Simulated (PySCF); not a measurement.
# SiH⁻ (triplet): spin, charge, geometry and surroundings, part 2 of 3

PySCF 2.14.0; each run moves one setting of the base script, with the edits that it forces. The steps go on from the part before.

**5. Electric field 0.001 a.u.**

Run 3 changes electric field: none → 0.001 a.u.

Input file input.py:

```python
from pyscf import gto, scf, mcscf

mol = gto.M(
    atom='Si 0 0 0; H 0 0 1.458',
    basis='cc-pvtz-dk',
    charge=-1,
    spin=2,
    verbose=4,
)
mf = scf.ROHF(mol)
mf = mf.sfx2c1e()
field = 0.001  # electric field along z, atomic units
h = mf.get_hcore() + field*mol.intor('int1e_r')[2]
mf.get_hcore = lambda *args: h
e_nuc = mol.energy_nuc() - field*mol.atom_charges() @ mol.atom_coords()[:, 2]
mf.energy_nuc = lambda *args: e_nuc
mf.kernel()
mc = mcscf.CASCI(mf, 3, 2)
mc.kernel()
mc.analyze()
mf.dip_moment()
print('orbital energies (hartree):', mf.mo_energy[..., max(0, mol.nelec[1]-3):mol.nelec[0]+3].round(4))
```

Started as:

```console
> OMP_NUM_THREADS=1 python input.py
```

Log:

```text
PySCF version 2.14.0

[INPUT] verbose = 4
[INPUT] num. atoms = 2
[INPUT] num. electrons = 16
[INPUT] charge = -1
[INPUT] spin (= nelec alpha-beta = 2S) = 2
[INPUT] symmetry False subgroup None
[INPUT] Mole.unit = angstrom
[INPUT] Symbol           X                Y                Z      unit          X                Y                Z       unit  Magmom
[INPUT]  1 Si     0.000000000000   0.000000000000   0.000000000000 AA    0.000000000000   0.000000000000   0.000000000000 Bohr   0.0
[INPUT]  2 H      0.000000000000   0.000000000000   1.458000000000 AA    0.000000000000   0.000000000000   2.755220689616 Bohr   0.0

nuclear repulsion = 5.0812626562963
number of shells = 15
number of NR pGTOs = 75
number of NR cGTOs = 48
basis = cc-pvtz-dk
ecp = {}

******** <class 'pyscf.x2c.sfx2c1e.sfX2C1eROHF'> ********
method = sfX2C1eROHF
initial guess = minao
damping factor = 0
level_shift factor = 0
DIIS = <class 'pyscf.scf.diis.CDIIS'>
diis_start_cycle = 1
diis_space = 8
diis_damp = 0
SCF conv_tol = 1e-09
SCF conv_tol_grad = None
SCF max_cycles = 50
direct_scf = True
direct_scf_tol = 1e-13
num. doubly occ = 7  num. singly occ = 2

******** <class 'pyscf.x2c.sfx2c1e.SpinFreeX2CHelper'> ********
approx = 1e
xuncontract = 1
Set gradient conv threshold to 3.16228e-05
init E= -289.775780268259
  HOMO = -0.0643188089549172  LUMO = 0.149362735790013  gap/eV = 5.81457
cycle= 1 E= -290.042861495043  delta_E= -0.267  |g|= 0.113  |ddm|= 0.87
  HOMO = 0.152569407139973  LUMO = 0.385812344546196  gap/eV = 6.34686
cycle= 2 E= -290.051048959042  delta_E= -0.00819  |g|= 0.0307  |ddm|= 0.242
  HOMO = 0.132289133766287  LUMO = 0.377111866306357  gap/eV = 6.66197
cycle= 3 E= -290.051652186092  delta_E= -0.000603  |g|= 0.00985  |ddm|= 0.0565
  HOMO = 0.135521415063112  LUMO = 0.378730592152919  gap/eV = 6.61806
cycle= 4 E= -290.051703801236  delta_E= -5.16e-05  |g|= 0.0018  |ddm|= 0.0168
  HOMO = 0.136341716834935  LUMO = 0.379226717504271  gap/eV = 6.60924
cycle= 5 E= -290.051706777743  delta_E= -2.98e-06  |g|= 0.000322  |ddm|= 0.00481
  HOMO = 0.13632921989754  LUMO = 0.379237032999933  gap/eV = 6.60986
cycle= 6 E= -290.051706892551  delta_E= -1.15e-07  |g|= 5.48e-05  |ddm|= 0.001
  HOMO = 0.13632663878713  LUMO = 0.379232006325982  gap/eV = 6.60979
cycle= 7 E= -290.051706896181  delta_E= -3.63e-09  |g|= 9.89e-06  |ddm|= 0.000225
  HOMO = 0.13632474229931  LUMO = 0.379230810755217  gap/eV = 6.60981
cycle= 8 E= -290.051706896307  delta_E= -1.26e-10  |g|= 2.3e-06  |ddm|= 4.58e-05
  HOMO = 0.136324437259267  LUMO = 0.379230788834176  gap/eV = 6.60982
Extra cycle  E= -290.051706896315  delta_E= -8.41e-12  |g|= 1.06e-06  |ddm|= 7.47e-06
converged SCF energy = -290.051706896315

******** <class 'pyscf.mcscf.casci.CASCI'> ********
CAS (2e+0e, 3o), ncore = 7, nvir = 38
natorb = False
canonicalization = True
sorting_mo_energy = False
******** <class 'pyscf.fci.direct_spin1.FCISolver'> ********
max. cycles = 200
conv_tol = 1e-08
davidson only = False
linear dependence = 1e-12
level shift = 0.001
max iter space = 12
nroots = 1
pspace_size = 400
spin = None
Density matrix diagonal elements [1.00000000e+00 1.00000000e+00 1.77157814e-26]
CASCI converged
CASCI E = -290.051706896315  E(CI) = -0.339491450086086  S^2 = 2.0000000
Natural occ [ 1.00000000e+00  1.00000000e+00 -4.09729219e-27]
Natural orbital (expansion on meta-Lowdin AOs) in CAS space
               #1        #2        #3
0 Si 1s          0.00000  -0.00000   0.00002
0 Si 2s         -0.00000   0.00000  -0.00113
0 Si 3s         -0.00000   0.00000  -0.23570
0 Si 4s          0.00000  -0.00000   0.06848
0 Si 5s          0.00000  -0.00000   0.08955
0 Si 2px        -0.00130  -0.00004  -0.00000
0 Si 2py         0.00004  -0.00130   0.00000
0 Si 2pz        -0.00000   0.00000   0.00018
0 Si 3px         0.98470   0.03031  -0.00000
0 Si 3py        -0.03031   0.98470   0.00000
0 Si 3pz         0.00000   0.00000  -0.50498
0 Si 4px        -0.16981  -0.00523  -0.00000
0 Si 4py         0.00523  -0.16981  -0.00000
0 Si 4pz         0.00000  -0.00000   0.39616
0 Si 5px         0.01053   0.00032   0.00000
0 Si 5py        -0.00032   0.01053  -0.00000
0 Si 5pz         0.00000  -0.00000   0.02958
0 Si 3dxy        0.00000  -0.00000   0.00000
0 Si 3dyz       -0.00047   0.01517  -0.00000
0 Si 3dz^2       0.00000  -0.00000   0.12783
0 Si 3dxz        0.01517   0.00047  -0.00000
0 Si 3dx2-y2    -0.00000   0.00000   0.00000
0 Si 4dxy       -0.00000   0.00000  -0.00000
0 Si 4dyz        0.00005  -0.00169   0.00000
0 Si 4dz^2       0.00000   0.00000  -0.15010
0 Si 4dxz       -0.00169  -0.00005   0.00000
0 Si 4dx2-y2     0.00000  -0.00000  -0.00000
0 Si 4f-3       -0.00000  -0.00000   0.00000
0 Si 4f-2        0.00000   0.00000   0.00000
0 Si 4f-1        0.00008  -0.00245   0.00000
0 Si 4f+0       -0.00000   0.00000  -0.05705
0 Si 4f+1       -0.00245  -0.00008  -0.00000
0 Si 4f+2       -0.00000  -0.00000  -0.00000
0 Si 4f+3        0.00000   0.00000  -0.00000
1 H 1s           0.00000  -0.00000   0.43772
1 H 2s          -0.00000   0.00000  -0.48699
1 H 3s           0.00000  -0.00000   0.20207
1 H 2px         -0.01338  -0.00041   0.00000
1 H 2py          0.00041  -0.01338  -0.00000
1 H 2pz          0.00000  -0.00000   0.01100
1 H 3px         -0.00026  -0.00001  -0.00000
1 H 3py          0.00001  -0.00026   0.00000
1 H 3pz          0.00000  -0.00000   0.05795
1 H 3dxy         0.00000  -0.00000   0.00000
1 H 3dyz        -0.00022   0.00703   0.00000
1 H 3dz^2        0.00000  -0.00000   0.06102
1 H 3dxz         0.00703   0.00022   0.00000
1 H 3dx2-y2      0.00000   0.00000   0.00000
<mo_coeff-mcscf|mo_coeff-hf>  1      1        1.00000000
<mo_coeff-mcscf|mo_coeff-hf>  2      2        1.00000000
<mo_coeff-mcscf|mo_coeff-hf>  3      3        1.00000000
<mo_coeff-mcscf|mo_coeff-hf>  4      4        0.99999780
<mo_coeff-mcscf|mo_coeff-hf>  5      5        0.99999780
<mo_coeff-mcscf|mo_coeff-hf>  6      6        1.00000000
<mo_coeff-mcscf|mo_coeff-hf>  7      7        1.00000000
<mo_coeff-mcscf|mo_coeff-hf>  8      8        1.00000000
<mo_coeff-mcscf|mo_coeff-hf>  9      9        1.00000000
<mo_coeff-mcscf|mo_coeff-hf>  10     10       1.00000000
<mo_coeff-mcscf|mo_coeff-hf>  11     11       1.00000000
<mo_coeff-mcscf|mo_coeff-hf>  12     12       1.00000000
<mo_coeff-mcscf|mo_coeff-hf>  13     13       0.99999999
<mo_coeff-mcscf|mo_coeff-hf>  14     14       0.99999999
<mo_coeff-mcscf|mo_coeff-hf>  15     15       0.99999999
<mo_coeff-mcscf|mo_coeff-hf>  16     16       0.99999999
<mo_coeff-mcscf|mo_coeff-hf>  17     17       0.99999999
<mo_coeff-mcscf|mo_coeff-hf>  18     18       0.99999999
<mo_coeff-mcscf|mo_coeff-hf>  19     19       1.00000000
<mo_coeff-mcscf|mo_coeff-hf>  20     20       1.00000000
<mo_coeff-mcscf|mo_coeff-hf>  21     21       0.99999999
<mo_coeff-mcscf|mo_coeff-hf>  22     22       0.99999999
<mo_coeff-mcscf|mo_coeff-hf>  23     23       1.00000000
<mo_coeff-mcscf|mo_coeff-hf>  24     24       0.99999996
<mo_coeff-mcscf|mo_coeff-hf>  25     25       0.99999996
<mo_coeff-mcscf|mo_coeff-hf>  26     26       1.00000000
<mo_coeff-mcscf|mo_coeff-hf>  27     27       1.00000000
<mo_coeff-mcscf|mo_coeff-hf>  28     28       0.99999992
<mo_coeff-mcscf|mo_coeff-hf>  29     29       0.99999992
<mo_coeff-mcscf|mo_coeff-hf>  30     30       0.99999999
<mo_coeff-mcscf|mo_coeff-hf>  31     31       0.99999999
<mo_coeff-mcscf|mo_coeff-hf>  32     32       1.00000000
<mo_coeff-mcscf|mo_coeff-hf>  33     33       0.99999942
<mo_coeff-mcscf|mo_coeff-hf>  34     34       0.99999942
<mo_coeff-mcscf|mo_coeff-hf>  35     35       1.00000000
<mo_coeff-mcscf|mo_coeff-hf>  36     36       1.00000000
<mo_coeff-mcscf|mo_coeff-hf>  37     37       0.99999838
<mo_coeff-mcscf|mo_coeff-hf>  38     38       0.99999838
<mo_coeff-mcscf|mo_coeff-hf>  39     39       1.00000000
<mo_coeff-mcscf|mo_coeff-hf>  40     40       1.00000000
<mo_coeff-mcscf|mo_coeff-hf>  41     41       1.00000000
<mo_coeff-mcscf|mo_coeff-hf>  42     42       1.00000000
<mo_coeff-mcscf|mo_coeff-hf>  43     43       0.99999984
<mo_coeff-mcscf|mo_coeff-hf>  44     44       0.99999984
<mo_coeff-mcscf|mo_coeff-hf>  45     45       1.00000000
<mo_coeff-mcscf|mo_coeff-hf>  46     46       1.00000000
<mo_coeff-mcscf|mo_coeff-hf>  47     47       1.00000000
<mo_coeff-mcscf|mo_coeff-hf>  48     48       1.00000000
** Largest CI components **
  [alpha occ-orbitals] [beta occ-orbitals]            CI coefficient
  [0 1]                []                              1.000000000000
 ** Mulliken pop on meta-lowdin orthogonal AOs  **
 ** Mulliken pop  **
pop of  0 Si 1s           2.00000
pop of  0 Si 2s           1.99998
pop of  0 Si 3s           1.76448
pop of  0 Si 4s           0.02248
pop of  0 Si 5s           0.00017
pop of  0 Si 2px          2.00000
pop of  0 Si 2py          2.00000
pop of  0 Si 2pz          2.00000
pop of  0 Si 3px          0.97056
pop of  0 Si 3py          0.97056
pop of  0 Si 3pz          1.02476
pop of  0 Si 4px          0.02886
pop of  0 Si 4py          0.02886
pop of  0 Si 4pz          0.00534
pop of  0 Si 5px          0.00011
pop of  0 Si 5py          0.00011
pop of  0 Si 5pz          0.00052
pop of  0 Si 3dxy         0.00000
pop of  0 Si 3dyz         0.00023
pop of  0 Si 3dz^2        0.01379
pop of  0 Si 3dxz         0.00023
pop of  0 Si 3dx2-y2      0.00000
pop of  0 Si 4dxy         0.00000
pop of  0 Si 4dyz         0.00000
pop of  0 Si 4dz^2        0.00064
pop of  0 Si 4dxz         0.00000
pop of  0 Si 4dx2-y2      0.00000
pop of  0 Si 4f-3         0.00000
pop of  0 Si 4f-2         0.00000
pop of  0 Si 4f-1         0.00001
pop of  0 Si 4f+0         0.00008
pop of  0 Si 4f+1         0.00001
pop of  0 Si 4f+2         0.00000
pop of  0 Si 4f+3         0.00000
pop of  1 H 1s            1.16184
pop of  1 H 2s            0.00043
pop of  1 H 3s            0.00152
pop of  1 H 2px           0.00018
pop of  1 H 2py           0.00018
pop of  1 H 2pz           0.00313
pop of  1 H 3px           0.00000
pop of  1 H 3py           0.00000
pop of  1 H 3pz           0.00026
pop of  1 H 3dxy          0.00000
pop of  1 H 3dyz          0.00005
pop of  1 H 3dz^2         0.00058
pop of  1 H 3dxz          0.00005
pop of  1 H 3dx2-y2       0.00000
 ** Mulliken atomic charges  **
charge of    0Si =     -0.83179
charge of    1H =     -0.16821
Mulliken spin population analysis on meta-Lowdin AOs:
 ** Mulliken pop on meta-lowdin orthogonal AOs  **
 ** Mulliken pop  **
pop of  0 Si 1s           0.00000
pop of  0 Si 2s           0.00000
pop of  0 Si 3s           0.00000
pop of  0 Si 4s           0.00000
pop of  0 Si 5s           0.00000
pop of  0 Si 2px          0.00000
pop of  0 Si 2py          0.00000
pop of  0 Si 2pz          0.00000
pop of  0 Si 3px          0.97056
pop of  0 Si 3py          0.97056
pop of  0 Si 3pz          0.00000
pop of  0 Si 4px          0.02886
pop of  0 Si 4py          0.02886
pop of  0 Si 4pz          0.00000
pop of  0 Si 5px          0.00011
pop of  0 Si 5py          0.00011
pop of  0 Si 5pz         -0.00000
pop of  0 Si 3dxy         0.00000
pop of  0 Si 3dyz         0.00023
pop of  0 Si 3dz^2       -0.00000
pop of  0 Si 3dxz         0.00023
pop of  0 Si 3dx2-y2      0.00000
pop of  0 Si 4dxy         0.00000
pop of  0 Si 4dyz         0.00000
pop of  0 Si 4dz^2        0.00000
pop of  0 Si 4dxz         0.00000
pop of  0 Si 4dx2-y2      0.00000
pop of  0 Si 4f-3         0.00000
pop of  0 Si 4f-2         0.00000
pop of  0 Si 4f-1         0.00001
pop of  0 Si 4f+0        -0.00000
pop of  0 Si 4f+1         0.00001
pop of  0 Si 4f+2         0.00000
pop of  0 Si 4f+3         0.00000
pop of  1 H 1s            0.00000
pop of  1 H 2s            0.00000
pop of  1 H 3s            0.00000
pop of  1 H 2px           0.00018
pop of  1 H 2py           0.00018
pop of  1 H 2pz           0.00000
pop of  1 H 3px           0.00000
pop of  1 H 3py           0.00000
pop of  1 H 3pz          -0.00000
pop of  1 H 3dxy          0.00000
pop of  1 H 3dyz          0.00005
pop of  1 H 3dz^2         0.00000
pop of  1 H 3dxz          0.00005
pop of  1 H 3dx2-y2       0.00000
 ** Mulliken atomic charges  **
charge of    0Si =     12.00046
charge of    1H =      0.99954
spop of 0 Si 1s         0.00000
spop of 0 Si 2s         0.00000
spop of 0 Si 3s         0.00000
spop of 0 Si 4s         0.00000
spop of 0 Si 5s         0.00000
spop of 0 Si 2px        0.00000
spop of 0 Si 2py        0.00000
spop of 0 Si 2pz        0.00000
spop of 0 Si 3px        0.97056
spop of 0 Si 3py        0.97056
spop of 0 Si 3pz        0.00000
spop of 0 Si 4px        0.02886
spop of 0 Si 4py        0.02886
spop of 0 Si 4pz        0.00000
spop of 0 Si 5px        0.00011
spop of 0 Si 5py        0.00011
spop of 0 Si 5pz       -0.00000
spop of 0 Si 3dxy       0.00000
spop of 0 Si 3dyz       0.00023
spop of 0 Si 3dz^2     -0.00000
spop of 0 Si 3dxz       0.00023
spop of 0 Si 3dx2-y2    0.00000
spop of 0 Si 4dxy       0.00000
spop of 0 Si 4dyz       0.00000
spop of 0 Si 4dz^2      0.00000
spop of 0 Si 4dxz       0.00000
spop of 0 Si 4dx2-y2    0.00000
spop of 0 Si 4f-3       0.00000
spop of 0 Si 4f-2       0.00000
spop of 0 Si 4f-1       0.00001
spop of 0 Si 4f+0      -0.00000
spop of 0 Si 4f+1       0.00001
spop of 0 Si 4f+2       0.00000
spop of 0 Si 4f+3       0.00000
spop of 1 H 1s          0.00000
spop of 1 H 2s          0.00000
spop of 1 H 3s          0.00000
spop of 1 H 2px         0.00018
spop of 1 H 2py         0.00018
spop of 1 H 2pz         0.00000
spop of 1 H 3px         0.00000
spop of 1 H 3py         0.00000
spop of 1 H 3pz        -0.00000
spop of 1 H 3dxy        0.00000
spop of 1 H 3dyz        0.00005
spop of 1 H 3dz^2       0.00000
spop of 1 H 3dxz        0.00005
spop of 1 H 3dx2-y2     0.00000
Mulliken atomic spins:
spin of  0Si =      1.99954
spin of  1H =      0.00046
Dipole moment(X, Y, Z, Debye):  0.00000,  0.00000,  0.16909
orbital energies (hartree): [-3.9528 -0.3795 -0.1222  0.1363  0.1363  0.3792  0.488   0.5793]
```

Run time: 0.97 s. Hardware: 1 thread of Intel Xeon Platinum 8488C, shared host.

This run: E(SCF) = -290.051707 Eh, 8 cycles, E(CAS) − E(SCF) = 0.00000 Eh.

Natural occupations of the active orbitals: 1.00, 1.00, 0.00. All lie within 0.1 of a whole number.

(Part 2 of 3 ends here.)
